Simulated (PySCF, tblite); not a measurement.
Isomers of C4H9OS (doublet state), one GFN2-xTB conformer each. Single-point energies are computed at B3LYP/pcH-1 (PySCF, gas phase, no added dispersion term), electronic only. GFN2-xTB treats the open shell by occupation alone, and not every SCF solution was tested for stability.

Task: Rank them by B3LYP/pcH-1 energy, lowest first (kJ/mol).
A. `[CH2:1][CH2:2][O:3][CH2:4][CH2:5][SH:6]` (doublet state) with H–C1–C2–O3 24° and -165°, C1–C2–O3–C4 69°, C2–O3–C4–C5 180°, O3–C4–C5–S6 -65°, C4–C5–S6–H 53°
B. `[CH3:1][CH2:2][O:3][CH:4][CH2:5][SH:6]` (doublet state) with C1–C2–O3–C4 78°, C2–O3–C4–C5 -156°, O3–C4–C5–S6 88°, C4–C5–S6–H -63°
C. `[CH3:1][CH:2][O:3][CH2:4][CH2:5][SH:6]` (doublet state) with C1–C2–O3–C4 30°, C2–O3–C4–C5 76°, O3–C4–C5–S6 -177°, C4–C5–S6–H -64°
D. `[CH3:1][CH2:2][CH:3][S@@:4]([CH3:5])=[O:6]` (doublet state) with C1–C2–C3–S4 -95°, C2–C3–S4–C5 -128°

Result: B (0.0), C (17.5), A (43.1), D (116.1).

As drawn, the lowest has an S–H bond, which the highest lacks. Neighbours under 21 kJ/mol apart (CCO[CH]CS and C[CH]OCCS) can change places with a better method, another conformer or zero-point energy. GFN2-xTB itself gives, in the same order: 0.0, 31.5, 78.6, 67.1. Both levels put the same isomer lowest; measured from each level's own lowest isomer, the values differ by up to 49.0 kJ/mol (CC[CH][S@@](C)=O: 67.1 against 116.1).

Task: What happens when harmonic zero-point energies from GFN2-xTB frequencies are added?

Result: 
```
          SMILES  ZPE (kJ/mol)  electronic (kJ/mol)  with ZPE (kJ/mol)
       CCO[CH]CS         312.0                  0.0                0.0
       C[CH]OCCS         311.6                 17.5               17.1
      [CH2]COCCS         307.0                 43.1               38.0
CC[CH][S@@](C)=O         315.8                116.1              119.9
```

The zero-point energies span 8.8 kJ/mol. The order is unchanged.

Wall times with 15 atoms in the input: PySCF (4 runs), 29 to 63 s each. They ran on one thread of various AMD EPYC and Arm Neoverse processors. Each time covers all that its run computed. The hosts were shared with other jobs, which can slow a run.
